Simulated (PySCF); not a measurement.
**BH3O (BH2(OH)): levels of theory compared**

Aim: a comparison of 4 runs (PBE/STO-3G, SVWN5/STO-3G, r2SCAN/STO-3G, MP2/STO-3G) of BH3O (BH2(OH)). Input form: a Python script.

The calculation is run with PySCF 2.14.0.

8 further runs of the same task are left out: 8 set aside as unsound or not needed.

### 1 Starting point

BH3O: 5 atoms, total charge 0, spin state singlet. SMILES: `[H]B([H])O`. One bond was lengthened or shortened from a relaxed shape.

Bond lengths: B1–O4 1.590 Å, B1–H2 1.172 Å, B1–H3 1.182 Å, O4–H5 0.958 Å. Angles: B1–O4–H5 117.9°, H2–B1–O4 115.8°, H3–B1–O4 122.8°, H2–B1–H3 121.4°.

### 2 A single-point energy at PBE/STO-3G (run 1)

Contents of input.py:

```python
from pyscf import gto, dft

mol = gto.Mole()
mol.atom = [
    ('B', (0.357035, 0.546678, -0.165089)),
    ('H', (1.489615, 0.634238, -0.452199)),
    ('H', (-0.346845, 1.495558, -0.137289)),
    ('O', (-0.159420, -0.918700, 0.174490)),
    ('H', (-1.082200, -1.025180, 0.410320)),
]
mol.basis = 'sto-3g'
mol.max_memory = 1860
mol.verbose = 3
mol.charge = 0
mol.build()

mf = dft.RKS(mol)
mf.xc = 'pbe'
mf.conv_tol = 1e-10
mf.grids.level = 5
mf.kernel()
if not mf.converged:
    mf = mf.newton().run(mf.mo_coeff, mf.mo_occ)

etot = mf.e_tot
print('E(%s) = %.9f' % ('PBE', etot))
```

On the command line:

```console
OMP_NUM_THREADS=1 python input.py
```

What it wrote:

```text
converged SCF energy = -100.36611008026
E(PBE) = -100.366110080
```

Wall time 1.7 s (1 thread of Arm Neoverse V2, shared host); peak memory 0.17 GiB.

### 3 A single-point energy at SVWN5/STO-3G (run 2)

Contents of geometry.xyz:

```xyz
5
BH3O
B      0.357035     0.546678    -0.165089
H      1.489615     0.634238    -0.452199
H     -0.346845     1.495558    -0.137289
O     -0.159420    -0.918700     0.174490
H     -1.082200    -1.025180     0.410320
```

Contents of job.py:

```python
from pyscf import gto, dft

mol = gto.M(
    atom='geometry.xyz',
    spin=0,
    verbose=3,
    basis='sto-3g',
    max_memory=1860,
)

calc0 = dft.RKS(mol, xc='svwn')
calc0.conv_tol = 1e-10
calc0.grids.level = 5
calc0.kernel()
if not calc0.converged:
    calc0 = calc0.newton().run(calc0.mo_coeff, calc0.mo_occ)

etot = calc0.e_tot
print('E = %.10f Eh' % etot)
```

On the command line:

```console
OMP_NUM_THREADS=1 python job.py
```

What it wrote:

```text
converged SCF energy = -99.6243803023428
E = -99.6243803023 Eh
```

It took 1.3 s on 1 thread of Arm Neoverse V2, shared host; peak memory 0.13 GiB.

Run 3 isn't shown in full; the table further down has it.

### 4 A single-point energy at MP2/STO-3G (run 4)

Contents of run.py:

```python
from pyscf import gto, scf, mp

mol = gto.Mole()
mol.atom = '''
B      0.674698     1.033072    -0.311973
H      2.814964     1.198536    -0.854532
H     -0.655442     2.826195    -0.259439
O     -0.301260    -1.736091     0.329738
H     -2.045062    -1.937309     0.775392
'''
mol.basis = 'sto-3g'
mol.verbose = 3
mol.max_memory = 1860
mol.unit = 'bohr'
mol.spin = 0
mol.build()

calc0 = scf.RHF(mol)
calc0.conv_tol = 1e-10
calc0.kernel()
if not calc0.converged:
    calc0 = calc0.newton().run(calc0.mo_coeff, calc0.mo_occ)

pt = mp.MP2(calc0, frozen=2).run()
energy = pt.e_tot
print('Final energy', energy)
```

On the command line:

```console
OMP_NUM_THREADS=1 python run.py
```

What it wrote:

```text
converged SCF energy = -99.9334721741705
E(RMP2) = -100.01733831431  E_corr = -0.0838661401395244
E(SCS-RMP2) = -100.023994564745  E_corr = -0.0905223905743942
Final energy -100.01733831431005
```

Wall time 0.56 s (1 thread of Arm Neoverse V2, shared host); peak memory 0.12 GiB.

### 5 The series

```
run          level  integration grid  frozen core orbitals  energy (Eh)  dipole moment (D) of the reference  HOMO energy (eV)  LUMO energy (eV)  wall time
  1     PBE/STO-3G                 5                     –  -100.366110                                1.58             -4.44              1.00      1.7 s
  2   SVWN5/STO-3G                 5                     –   -99.624380                                1.65             -4.40              0.97      1.3 s
  3  r2SCAN/STO-3G                 5                     –  -100.446644                                1.49             -4.66              1.36      2.2 s
  4     MP2/STO-3G                 –                     2  -100.017338                                1.33            -10.27              6.98     0.56 s
```

### 6 Results

| quantity | value |
| --- | --- |
| run 4: total energy | -100.01734 Eh |
| run 4: dipole moment (Hartree–Fock density) | 1.33 D |
| run 4: HOMO energy (Hartree–Fock orbitals) | -10.27 eV |
| run 4: LUMO energy (Hartree–Fock orbitals) | 6.98 eV |
| run 4: HOMO–LUMO gap (Hartree–Fock orbitals) | 17.25 eV |
| run 4: correlation energy (2 core orbitals frozen) | -83.9 mEh |

What this shows: Over runs 1, 2, 3 the dipole moment (its size) runs from 1.49 D (r2SCAN/STO-3G) to 1.65 D (SVWN5/STO-3G). Over runs 1, 2, 3 the HOMO–LUMO gap runs from 5.37 eV (SVWN5/STO-3G) to 6.02 eV (r2SCAN/STO-3G). Totals of different functionals can't be ranked against each other. In runs 1, 2, 3, 4 the basis is minimal, so the values are rough. All runs together took 5.8 s, the longest 2.2 s.
